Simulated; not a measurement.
# Ligand exchange: C2H6O + BH(CH3)(OH) → C2H6O2 + BH2(CH3)

Species: C2H6O (dimethyl ether) `COC`, singlet; BH(CH3)(OH), singlet; C2H6O2 `COCO`, singlet; BH2(CH3), singlet. The partners trade H for OH: C–H and B–OH bonds give way to C–OH and B–H.

Shapes, held fixed at every level: PBE0-D4/def2-TZVP. Flexible molecules stand in one conformer, not always the lowest. Programs: an electronic-structure code. Electronic energies: no zero-point or thermal term.

```json
{"level": "r2SCAN-D4/def2-TZVPP", "kind": "meta-GGA", "ΔE (kJ/mol)": "+197.1", "less CCSD(T)/CBS estimate": "+0.6"}
{"level": "PBE0-D4/def2-TZVPP", "kind": "global hybrid", "ΔE (kJ/mol)": "+194.9", "less CCSD(T)/CBS estimate": "-1.6"}
{"level": "wB97M-V/def2-TZVPP", "kind": "range-separated hybrid", "ΔE (kJ/mol)": "+195.4", "less CCSD(T)/CBS estimate": "-1.1"}
{"level": "MP2/def2-TZVPP", "kind": "perturbation theory", "ΔE (kJ/mol)": "+200.6", "less CCSD(T)/CBS estimate": "+4.1"}
{"level": "CCSD(T)/def2-TZVPP", "kind": "coupled cluster or CI", "ΔE (kJ/mol)": "+195.7", "less CCSD(T)/CBS estimate": "-0.8"}
{"level": "CCSD/def2-TZVPP", "kind": "coupled cluster or CI", "ΔE (kJ/mol)": "+195.2", "less CCSD(T)/CBS estimate": "-1.3"}
{"level": "CCSD(T)/CBS estimate", "kind": "coupled cluster or CI", "ΔE (kJ/mol)": "+196.5", "less CCSD(T)/CBS estimate": "0.0"}
```

The highest level, CCSD(T)/CBS estimate, gives ΔE = +196.5 kJ/mol; the levels span +194.9 to +200.6. The column of differences is taken from that level and isn't an error. No measured value is set beside it here. The CBS estimate extrapolates MP2 from def2-TZVPP and def2-QZVPP and adds CCSD(T) − MP2 in the triple-zeta set, cores frozen.

Time and hardware: 19 of the runs behind this (inputs of 7 to 10 atoms) took 1.1 to 39 s of wall time each (median 4.2 s), on 2 to 4 threads of AMD EPYC 7R13 or Arm Neoverse V1 (where recorded), plus one NVIDIA H100 GPU for one of the runs. Some hosts and some GPUs were shared, so the times are rough. The program was a development build.
